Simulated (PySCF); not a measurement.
Excitations are Tamm–Dancoff values on a coarser integration grid. The basis has no diffuse functions, so Rydberg states are missing or too high.

Species: C₄H₆, SMILES `C=C1CC1` (charge 0, multiplicity 1).

Give the HOMO–LUMO gap, S1–T1 gap (TDA) and HOMO at the level PBE-D3(BJ)/def2-TZVP // B3LYP-D3(BJ)/def2-TZVP run with PySCF 2.14.0.


```yaml
HOMO–LUMO gap: 5.42 eV
S1–T1 gap (TDA): 1.88 eV
HOMO: -6.29 eV
```
